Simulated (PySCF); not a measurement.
# How the numerical set-up moves the result for SiB⁻ (triplet), part 2 of 2

PySCF 2.14.0; each run moves one setting of the base script, with the edits that it forces. Earlier steps stand in the parts before.

## Step 5: Cc-pvdz-dk (X2C on)

Run 3 changes basis set: pcseg-1 → cc-pvdz-dk; spin-free X2C: off → on.

The input, input.py:

```python
from pyscf import gto, scf

mol = gto.M(
    atom='Si 0 0 0; B 0 0 1.827',
    basis='cc-pvdz-dk',
    charge=-1,
    spin=2,
    verbose=4,
)
mf = scf.UHF(mol)
mf = mf.sfx2c1e()
mf.kernel()
mf.analyze()
print('orbital energies (hartree):', [e[max(0, n-3):n+3].round(4) for e, n in zip(mf.mo_energy, mol.nelec)])
```

On the command line:

```
python input.py
```

Standard output:

```text
PySCF version 2.14.0

[INPUT] verbose = 4
[INPUT] num. atoms = 2
[INPUT] num. electrons = 20
[INPUT] charge = -1
[INPUT] spin (= nelec alpha-beta = 2S) = 2
[INPUT] symmetry False subgroup None
[INPUT] Mole.unit = angstrom
[INPUT] Symbol           X                Y                Z      unit          X                Y                Z       unit  Magmom
[INPUT]  1 Si     0.000000000000   0.000000000000   0.000000000000 AA    0.000000000000   0.000000000000   0.000000000000 Bohr   0.0
[INPUT]  2 B      0.000000000000   0.000000000000   1.827000000000 AA    0.000000000000   0.000000000000   3.452529629580 Bohr   0.0

nuclear repulsion = 20.2749889241379
number of shells = 10
number of NR pGTOs = 67
number of NR cGTOs = 32
basis = cc-pvdz-dk
ecp = {}

******** <class 'pyscf.x2c.sfx2c1e.sfX2C1eUHF'> ********
method = sfX2C1eUHF
initial guess = minao
damping factor = 0
level_shift factor = 0
DIIS = <class 'pyscf.scf.diis.CDIIS'>
diis_start_cycle = 1
diis_space = 8
diis_damp = 0
SCF conv_tol = 1e-09
SCF conv_tol_grad = None
SCF max_cycles = 50
direct_scf = True
direct_scf_tol = 1e-13
number electrons alpha = 11  beta = 9

******** <class 'pyscf.x2c.sfx2c1e.SpinFreeX2CHelper'> ********
approx = 1e
xuncontract = 1
Set gradient conv threshold to 3.16228e-05
init E= -314.036789374316
[... the frontier-level lines of each cycle are left out ...]

cycle= 1 E= -314.043679303061  delta_E= -0.00689  |g|= 0.112  |ddm|= 1.08
cycle= 2 E= -314.062234979677  delta_E= -0.0186  |g|= 0.0466  |ddm|= 0.344
cycle= 3 E= -314.067333847755  delta_E= -0.0051  |g|= 0.0283  |ddm|= 0.148
cycle= 4 E= -314.069759754842  delta_E= -0.00243  |g|= 0.0184  |ddm|= 0.0782
cycle= 5 E= -314.07131889264  delta_E= -0.00156  |g|= 0.0147  |ddm|= 0.0532
cycle= 6 E= -314.073387565653  delta_E= -0.00207  |g|= 0.0109  |ddm|= 0.0931
cycle= 7 E= -314.074381422901  delta_E= -0.000994  |g|= 0.00991  |ddm|= 0.0537
cycle= 8 E= -314.075075667618  delta_E= -0.000694  |g|= 0.00989  |ddm|= 0.0384
cycle= 9 E= -314.075351438767  delta_E= -0.000276  |g|= 0.0099  |ddm|= 0.0157
cycle= 10 E= -314.074130744133  delta_E= 0.00122  |g|= 0.00959  |ddm|= 0.0689
cycle= 11 E= -314.068158274426  delta_E= 0.00597  |g|= 0.0169  |ddm|= 0.45
cycle= 12 E= -314.068473532075  delta_E= -0.000315  |g|= 0.0164  |ddm|= 0.0244
cycle= 13 E= -314.075310293418  delta_E= -0.00684  |g|= 0.0125  |ddm|= 0.492
cycle= 14 E= -314.076713582557  delta_E= -0.0014  |g|= 0.0118  |ddm|= 0.0795
cycle= 15 E= -314.078610706685  delta_E= -0.0019  |g|= 0.00886  |ddm|= 0.131
cycle= 16 E= -314.079318420804  delta_E= -0.000708  |g|= 0.00763  |ddm|= 0.121
cycle= 17 E= -314.079356793503  delta_E= -3.84e-05  |g|= 0.00499  |ddm|= 0.00957
cycle= 18 E= -314.079087635461  delta_E= 0.000269  |g|= 0.00742  |ddm|= 0.0717
cycle= 19 E= -314.079330494114  delta_E= -0.000243  |g|= 0.00322  |ddm|= 0.034
cycle= 20 E= -314.079387858432  delta_E= -5.74e-05  |g|= 0.00134  |ddm|= 0.0181
cycle= 21 E= -314.079402228849  delta_E= -1.44e-05  |g|= 7.18e-05  |ddm|= 0.0151
cycle= 22 E= -314.079402233481  delta_E= -4.63e-09  |g|= 3.1e-05  |ddm|= 0.000415
cycle= 23 E= -314.079402242145  delta_E= -8.66e-09  |g|= 1.11e-05  |ddm|= 0.000373
cycle= 24 E= -314.079402242759  delta_E= -6.14e-10  |g|= 5.79e-06  |ddm|= 8.08e-05
Extra cycle  E= -314.079402242887  delta_E= -1.28e-10  |g|= 4.66e-06  |ddm|= 1.44e-05
converged SCF energy = -314.079402242887  <S^2> = 2.3664474  2S+1 = 3.2350873
**** SCF Summaries ****
Total Energy =                        -314.079402242886658
Nuclear Repulsion Energy =              20.274988924137929
One-electron Energy =                 -479.298516026338859
Two-electron Energy =                  144.944124859314257
Two-electron Coulomb Energy =          169.382840575312002
DFT Exchange-Correlation Energy =      -24.438715715997745
**** MO energy ****
                             alpha | beta                alpha | beta
MO #1   energy= -68.6939724231276  | -68.6936194762133  occ= 1 | 1
MO #2   energy= -7.40396840572778  | -7.37592553159571  occ= 1 | 1
MO #3   energy= -5.90483146513682  | -5.90434772410069  occ= 1 | 1
MO #4   energy= -3.98482743848998  | -3.98401967579343  occ= 1 | 1
MO #5   energy= -3.98203687713043  | -3.97691516576142  occ= 1 | 1
MO #6   energy= -3.97294937319902  | -3.97587335837179  occ= 1 | 1
MO #7   energy= -0.490764785173427 | -0.39111370212855  occ= 1 | 1
MO #8   energy= -0.242191548305752 | -0.132706900937502 occ= 1 | 1
MO #9   energy= -0.0993916012514731 | -0.0409527537873144 occ= 1 | 1
MO #10  energy= -0.0878391335123201 | 0.236814199412955  occ= 1 | 0
MO #11  energy= -0.0720182096990536 | 0.288325861856522  occ= 1 | 0
MO #12  energy= 0.279203183891423  | 0.354401053669009  occ= 0 | 0
MO #13  energy= 0.308760774300261  | 0.373696914707804  occ= 0 | 0
MO #14  energy= 0.404297931959482  | 0.425371909038757  occ= 0 | 0
MO #15  energy= 0.559367144229378  | 0.60947403754054   occ= 0 | 0
MO #16  energy= 0.626199126176709  | 0.673540851469512  occ= 0 | 0
MO #17  energy= 0.633294745065639  | 0.677878013785594  occ= 0 | 0
MO #18  energy= 0.649789685859398  | 0.700589380702756  occ= 0 | 0
MO #19  energy= 0.737680684348435  | 0.775272935181912  occ= 0 | 0
MO #20  energy= 0.760113561568097  | 0.784851453424241  occ= 0 | 0
MO #21  energy= 0.760673576024443  | 0.786315727311454  occ= 0 | 0
MO #22  energy= 0.780013363206858  | 0.787349042460852  occ= 0 | 0
MO #23  energy= 0.786509281062584  | 0.835543555450396  occ= 0 | 0
MO #24  energy= 0.839724207242384  | 0.901585329777144  occ= 0 | 0
MO #25  energy= 0.866529110071103  | 0.9096094969258    occ= 0 | 0
MO #26  energy= 0.945877136222643  | 0.990086946217617  occ= 0 | 0
MO #27  energy= 1.14171998779707   | 1.22227040122932   occ= 0 | 0
MO #28  energy= 1.14174265123995   | 1.22241882263725   occ= 0 | 0
MO #29  energy= 1.25276261329487   | 1.30285798227887   occ= 0 | 0
MO #30  energy= 1.36862536235304   | 1.4398379222619    occ= 0 | 0
MO #31  energy= 1.38488510107874   | 1.44695977971685   occ= 0 | 0
MO #32  energy= 1.63105337947783   | 1.68691576161652   occ= 0 | 0

To work with the spin densities directly, `use mulliken_meta_spin()` only printing them here.

 ** Mulliken spin pop alpha/beta on meta-lowdin orthogonal AOs **
 ** Mulliken Spin Density (per AO)  **
spin_pop of  0 Si 1s        0.00000
spin_pop of  0 Si 2s       -0.00000
spin_pop of  0 Si 3s       -0.01892
spin_pop of  0 Si 4s        0.00665
spin_pop of  0 Si 2px       0.00000
spin_pop of  0 Si 2py       0.00000
spin_pop of  0 Si 2pz      -0.00000
spin_pop of  0 Si 3px       0.18407
spin_pop of  0 Si 3py      -0.30775
spin_pop of  0 Si 3pz       0.07135
spin_pop of  0 Si 4px      -0.00116
spin_pop of  0 Si 4py      -0.00689
spin_pop of  0 Si 4pz       0.00072
spin_pop of  0 Si 3dxy     -0.00011
spin_pop of  0 Si 3dyz      0.00504
spin_pop of  0 Si 3dz^2    -0.00029
spin_pop of  0 Si 3dxz      0.00563
spin_pop of  0 Si 3dx2-y2   -0.00003
spin_pop of  1 B 1s        0.00003
spin_pop of  1 B 2s        0.28337
spin_pop of  1 B 3s        0.00882
spin_pop of  1 B 2px       0.53983
spin_pop of  1 B 2py       0.55870
spin_pop of  1 B 2pz       0.64795
spin_pop of  1 B 3px       0.00962
spin_pop of  1 B 3py       0.01164
spin_pop of  1 B 3pz       0.00042
spin_pop of  1 B 3dxy     -0.00001
spin_pop of  1 B 3dyz      0.00032
spin_pop of  1 B 3dz^2     0.00007
spin_pop of  1 B 3dxz      0.00094
spin_pop of  1 B 3dx2-y2   -0.00000
 ** Mulliken Spin Density (per atom)  **
spin density of  0 Si =     -0.06168
spin density of  1 B =      2.06168
 ** Mulliken pop alpha/beta on meta-lowdin orthogonal AOs **
 ** Mulliken pop       alpha | beta **
pop of  0 Si 1s        1.00000 | 1.00000
pop of  0 Si 2s        0.99999 | 0.99999
pop of  0 Si 3s        0.80564 | 0.82456
pop of  0 Si 4s        0.01323 | 0.00658
pop of  0 Si 2px       1.00000 | 0.99999
pop of  0 Si 2py       1.00000 | 1.00000
pop of  0 Si 2pz       1.00000 | 1.00000
pop of  0 Si 3px       0.40383 | 0.21976
pop of  0 Si 3py       0.31428 | 0.62203
pop of  0 Si 3pz       0.62528 | 0.55393
pop of  0 Si 4px       0.00159 | 0.00275
pop of  0 Si 4py       0.00089 | 0.00779
pop of  0 Si 4pz       0.00267 | 0.00195
pop of  0 Si 3dxy      0.00134 | 0.00145
pop of  0 Si 3dyz      0.00523 | 0.00018
pop of  0 Si 3dz^2     0.00383 | 0.00412
pop of  0 Si 3dxz      0.00570 | 0.00006
pop of  0 Si 3dx2-y2    0.00040 | 0.00043
pop of  1 B 1s        0.99998 | 0.99995
pop of  1 B 2s        0.77088 | 0.48751
pop of  1 B 3s        0.00884 | 0.00002
pop of  1 B 2px       0.57810 | 0.03827
pop of  1 B 2py       0.66702 | 0.10833
pop of  1 B 2pz       0.76224 | 0.11429
pop of  1 B 3px       0.00970 | 0.00008
pop of  1 B 3py       0.01187 | 0.00023
pop of  1 B 3pz       0.00407 | 0.00365
pop of  1 B 3dxy      0.00003 | 0.00004
pop of  1 B 3dyz      0.00071 | 0.00039
pop of  1 B 3dz^2     0.00159 | 0.00152
pop of  1 B 3dxz      0.00107 | 0.00014
pop of  1 B 3dx2-y2    0.00001 | 0.00001
In total            11.00000 | 9.00000
 ** Mulliken atomic charges   ( Nelec_alpha | Nelec_beta ) **
charge of  0Si =     -0.42945  (     7.18389      7.24556 )
charge of  1B =     -0.57055  (     3.81611      1.75444 )
Dipole moment(X, Y, Z, Debye):  0.00000, -0.00000, -3.43602
orbital energies (hartree): [array([-0.0994, -0.0878, -0.072 ,  0.2792,  0.3088,  0.4043]), array([-0.3911, -0.1327, -0.041 ,  0.2368,  0.2883,  0.3544])]
```

Wall time 1.3 s (1 thread, shared host).

Result: E(SCF) = -314.079402 Eh, ⟨S²⟩ = 2.366.

⟨S²⟩ = 2.37 against 2.00 for a pure state: the determinant is spin-contaminated.

## Step 6: Density fitting def2-universal-jkfit

Run 4 changes density fitting: none → def2-universal-jkfit.

The input, input.py:

```python
from pyscf import gto, scf

mol = gto.M(
    atom='Si 0 0 0; B 0 0 1.827',
    basis='pcseg-1',
    charge=-1,
    spin=2,
    verbose=4,
)
mf = scf.UHF(mol)
mf = mf.density_fit(auxbasis='def2-universal-jkfit')
mf.kernel()
mf.analyze()
print('orbital energies (hartree):', [e[max(0, n-3):n+3].round(4) for e, n in zip(mf.mo_energy, mol.nelec)])
```

On the command line:

```
python input.py
```

Standard output:

```text
PySCF version 2.14.0

[INPUT] verbose = 4
[INPUT] num. atoms = 2
[INPUT] num. electrons = 20
[INPUT] charge = -1
[INPUT] spin (= nelec alpha-beta = 2S) = 2
[INPUT] symmetry False subgroup None
[INPUT] Mole.unit = angstrom
[INPUT] Symbol           X                Y                Z      unit          X                Y                Z       unit  Magmom
[INPUT]  1 Si     0.000000000000   0.000000000000   0.000000000000 AA    0.000000000000   0.000000000000   0.000000000000 Bohr   0.0
[INPUT]  2 B      0.000000000000   0.000000000000   1.827000000000 AA    0.000000000000   0.000000000000   3.452529629580 Bohr   0.0

nuclear repulsion = 20.2749889241379
number of shells = 6
number of NR pGTOs = 69
number of NR cGTOs = 32
basis = pcseg-1
ecp = {}

******** <class 'pyscf.df.df_jk.DFUHF'> ********
method = DFUHF
initial guess = minao
damping factor = 0
level_shift factor = 0
DIIS = <class 'pyscf.scf.diis.CDIIS'>
diis_start_cycle = 1
diis_space = 8
diis_damp = 0
SCF conv_tol = 1e-09
SCF conv_tol_grad = None
SCF max_cycles = 50
direct_scf = False
number electrons alpha = 11  beta = 9
Set gradient conv threshold to 3.16228e-05
******** <class 'pyscf.df.df.DF'> ********
auxbasis = def2-universal-jkfit
init E= -313.373584539465
[... the frontier-level lines of each cycle are left out ...]

cycle= 1 E= -313.404206606279  delta_E= -0.0306  |g|= 0.108  |ddm|= 1.25
cycle= 2 E= -313.421697772347  delta_E= -0.0175  |g|= 0.0478  |ddm|= 0.379
cycle= 3 E= -313.426940542949  delta_E= -0.00524  |g|= 0.0313  |ddm|= 0.162
cycle= 4 E= -313.429599559227  delta_E= -0.00266  |g|= 0.0192  |ddm|=  0.1
cycle= 5 E= -313.431488702264  delta_E= -0.00189  |g|= 0.0151  |ddm|= 0.0831
cycle= 6 E= -313.433523292347  delta_E= -0.00203  |g|= 0.0117  |ddm|= 0.113
cycle= 7 E= -313.434764541987  delta_E= -0.00124  |g|= 0.0103  |ddm|= 0.0754
cycle= 8 E= -313.435811794327  delta_E= -0.00105  |g|= 0.00993  |ddm|= 0.0644
cycle= 9 E= -313.438642195624  delta_E= -0.00283  |g|= 0.00581  |ddm|= 0.225
cycle= 10 E= -313.439130882829  delta_E= -0.000489  |g|= 0.00296  |ddm|= 0.125
cycle= 11 E= -313.438975540676  delta_E= 0.000155  |g|= 0.00403  |ddm|= 0.0794
cycle= 12 E= -313.43915684422  delta_E= -0.000181  |g|= 0.000864  |ddm|= 0.0615
cycle= 13 E= -313.439136171446  delta_E= 2.07e-05  |g|= 0.00158  |ddm|= 0.0226
cycle= 14 E= -313.439158940905  delta_E= -2.28e-05  |g|= 0.000706  |ddm|= 0.0149
cycle= 15 E= -313.439162801165  delta_E= -3.86e-06  |g|= 0.00031  |ddm|= 0.0055
cycle= 16 E= -313.439163679531  delta_E= -8.78e-07  |g|= 0.000122  |ddm|= 0.00297
cycle= 17 E= -313.439163831834  delta_E= -1.52e-07  |g|= 9.24e-06  |ddm|= 0.00195
cycle= 18 E= -313.43916383219  delta_E= -3.57e-10  |g|= 4.44e-06  |ddm|= 0.000136
Extra cycle  E= -313.439163832241  delta_E= -5.14e-11  |g|= 2.97e-06  |ddm|= 1.79e-05
converged SCF energy = -313.439163832241  <S^2> = 2.336896  2S+1 = 3.2167661
**** SCF Summaries ****
Total Energy =                        -313.439163832241491
Nuclear Repulsion Energy =              20.274988924137929
One-electron Energy =                 -478.204836116456590
Two-electron Energy =                  144.490683360077185
Two-electron Coulomb Energy =          168.801139321721593
DFT Exchange-Correlation Energy =      -24.310455961644408
**** MO energy ****
                             alpha | beta                alpha | beta
MO #1   energy= -68.5185722917732  | -68.5180156878323  occ= 1 | 1
MO #2   energy= -7.41028612995537  | -7.38020112902456  occ= 1 | 1
MO #3   energy= -5.88569404417637  | -5.88492364431908  occ= 1 | 1
MO #4   energy= -4.00255434890055  | -4.00144048358029  occ= 1 | 1
MO #5   energy= -3.99962407945279  | -3.99434675034178  occ= 1 | 1
MO #6   energy= -3.99081548019772  | -3.99310113591502  occ= 1 | 1
MO #7   energy= -0.502894719334062 | -0.403358436091111 occ= 1 | 1
MO #8   energy= -0.251040903555602 | -0.145556096146851 occ= 1 | 1
MO #9   energy= -0.111962749907168 | -0.0493319798762286 occ= 1 | 1
MO #10  energy= -0.0966965862607232 | 0.210566811506987  occ= 1 | 0
MO #11  energy= -0.0830531697534096 | 0.270608496898636  occ= 1 | 0
MO #12  energy= 0.253016507898876  | 0.329031120335666  occ= 0 | 0
MO #13  energy= 0.275114571556105  | 0.342867774590349  occ= 0 | 0
MO #14  energy= 0.32846520790489   | 0.344666951571258  occ= 0 | 0
MO #15  energy= 0.503502899684613  | 0.510567217781887  occ= 0 | 0
MO #16  energy= 0.506312523540134  | 0.52967474715595   occ= 0 | 0
MO #17  energy= 0.524183313636547  | 0.549390289355652  occ= 0 | 0
MO #18  energy= 0.538440860379553  | 0.59298761388333   occ= 0 | 0
MO #19  energy= 0.675395816059064  | 0.755227306932998  occ= 0 | 0
MO #20  energy= 0.676184567228702  | 0.757447645309274  occ= 0 | 0
MO #21  energy= 0.739734300715     | 0.812444599610554  occ= 0 | 0
MO #22  energy= 0.889417937773345  | 0.948290726562405  occ= 0 | 0
MO #23  energy= 1.04969113129021   | 1.05317069580158   occ= 0 | 0
MO #24  energy= 1.05483183027578   | 1.05433805338081   occ= 0 | 0
MO #25  energy= 1.05644874410176   | 1.09120760169567   occ= 0 | 0
MO #26  energy= 1.07732567262601   | 1.10270318516632   occ= 0 | 0
MO #27  energy= 1.39807745961711   | 1.44025112986892   occ= 0 | 0
MO #28  energy= 1.96723883645182   | 2.05205114898735   occ= 0 | 0
MO #29  energy= 1.96724015951856   | 2.05205813629365   occ= 0 | 0
MO #30  energy= 2.08960583391529   | 2.17284604283115   occ= 0 | 0
MO #31  energy= 2.09929541896472   | 2.18034538640728   occ= 0 | 0
MO #32  energy= 2.40440735494879   | 2.47207713367686   occ= 0 | 0

To work with the spin densities directly, `use mulliken_meta_spin()` only printing them here.

 ** Mulliken spin pop alpha/beta on meta-lowdin orthogonal AOs **
 ** Mulliken Spin Density (per AO)  **
spin_pop of  0 Si 1s        0.00000
spin_pop of  0 Si 2s        0.00000
spin_pop of  0 Si 3s       -0.01319
spin_pop of  0 Si 4s        0.01140
spin_pop of  0 Si 2px       0.00000
spin_pop of  0 Si 2py      -0.00000
spin_pop of  0 Si 2pz       0.00000
spin_pop of  0 Si 3px       0.30773
spin_pop of  0 Si 3py      -0.40107
spin_pop of  0 Si 3pz       0.06046
spin_pop of  0 Si 4px      -0.00023
spin_pop of  0 Si 4py      -0.01700
spin_pop of  0 Si 4pz       0.00134
spin_pop of  0 Si 3dxy      0.00000
spin_pop of  0 Si 3dyz      0.00375
spin_pop of  0 Si 3dz^2     0.00040
spin_pop of  0 Si 3dxz      0.00408
spin_pop of  0 Si 3dx2-y2    0.00000
spin_pop of  1 B 1s        0.00003
spin_pop of  1 B 2s        0.29394
spin_pop of  1 B 3s        0.01003
spin_pop of  1 B 2px       0.53243
spin_pop of  1 B 2py       0.54104
spin_pop of  1 B 2pz       0.63385
spin_pop of  1 B 3px       0.01295
spin_pop of  1 B 3py       0.01609
spin_pop of  1 B 3pz       0.00161
spin_pop of  1 B 3dxy     -0.00000
spin_pop of  1 B 3dyz     -0.00005
spin_pop of  1 B 3dz^2     0.00012
spin_pop of  1 B 3dxz      0.00028
spin_pop of  1 B 3dx2-y2   -0.00000
 ** Mulliken Spin Density (per atom)  **
spin density of  0 Si =     -0.04232
spin density of  1 B =      2.04232
 ** Mulliken pop alpha/beta on meta-lowdin orthogonal AOs **
 ** Mulliken pop       alpha | beta **
pop of  0 Si 1s        1.00000 | 1.00000
pop of  0 Si 2s        0.99998 | 0.99998
pop of  0 Si 3s        0.80543 | 0.81862
pop of  0 Si 4s        0.02262 | 0.01121
pop of  0 Si 2px       1.00000 | 0.99999
pop of  0 Si 2py       1.00000 | 1.00000
pop of  0 Si 2pz       1.00000 | 0.99999
pop of  0 Si 3px       0.42539 | 0.11766
pop of  0 Si 3py       0.30537 | 0.70643
pop of  0 Si 3pz       0.61975 | 0.55929
pop of  0 Si 4px       0.00283 | 0.00306
pop of  0 Si 4py       0.00134 | 0.01834
pop of  0 Si 4pz       0.00346 | 0.00212
pop of  0 Si 3dxy      0.00038 | 0.00038
pop of  0 Si 3dyz      0.00404 | 0.00029
pop of  0 Si 3dz^2     0.00436 | 0.00397
pop of  0 Si 3dxz      0.00413 | 0.00005
pop of  0 Si 3dx2-y2    0.00040 | 0.00039
pop of  1 B 1s        0.99998 | 0.99995
pop of  1 B 2s        0.77368 | 0.47974
pop of  1 B 3s        0.01013 | 0.00010
pop of  1 B 2px       0.55429 | 0.02187
pop of  1 B 2py       0.67235 | 0.13131
pop of  1 B 2pz       0.75377 | 0.11991
pop of  1 B 3px       0.01305 | 0.00010
pop of  1 B 3py       0.01670 | 0.00062
pop of  1 B 3pz       0.00503 | 0.00342
pop of  1 B 3dxy      0.00000 | 0.00000
pop of  1 B 3dyz      0.00020 | 0.00025
pop of  1 B 3dz^2     0.00103 | 0.00092
pop of  1 B 3dxz      0.00032 | 0.00004
pop of  1 B 3dx2-y2    0.00000 | 0.00000
In total            11.00000 | 9.00000
 ** Mulliken atomic charges   ( Nelec_alpha | Nelec_beta ) **
charge of  0Si =     -0.44123  (     7.19946      7.24177 )
charge of  1B =     -0.55877  (     3.80054      1.75823 )

WARN: System has nonzero charge -1; the dipole moment is origin-dependent.
Location of origin: [0. 0. 0.]

Dipole moment(X, Y, Z, Debye):  0.00000,  0.00000, -3.28494
orbital energies (hartree): [array([-0.112 , -0.0967, -0.0831,  0.253 ,  0.2751,  0.3285]), array([-0.4034, -0.1456, -0.0493,  0.2106,  0.2706,  0.329 ])]
```

It took 1.3 s on 1 thread, shared host.

Result: E(SCF) = -313.439164 Eh (+0.0002 eV from the base), ⟨S²⟩ = 2.337.

## Step 7: Comparison

This closing draws on all 2 parts.

| run | E(SCF) (hartree) | from base (eV) | cycles | gap, α spin (eV) | functions |
| --- | --- | --- | --- | --- | --- |
| base | -313.439170 | 0 | 18 | 9.15 | 32 |
| sbkjc (core potential on) | -6.276156 | not comparable | 18 | 9.10 | 16 |
| density fitting auto | -313.439205 | -0.0009 | 18 | 9.14 | 32 |
| cc-pvdz-dk (X2C on) | -314.079402 | not comparable | 24 | 9.56 | 32 |
| density fitting def2-universal-jkfit | -313.439164 | +0.0002 | 18 | 9.15 | 32 |

Wall time on 1 thread, shared host, start-up included: base 1.1 s; sbkjc (core potential on) 0.91 s; density fitting auto 1.3 s; cc-pvdz-dk (X2C on) 1.3 s; density fitting def2-universal-jkfit 1.3 s.

In words: Of the runs whose energies can be compared, “density fitting auto” moves the SCF energy most (-0.00093 eV).
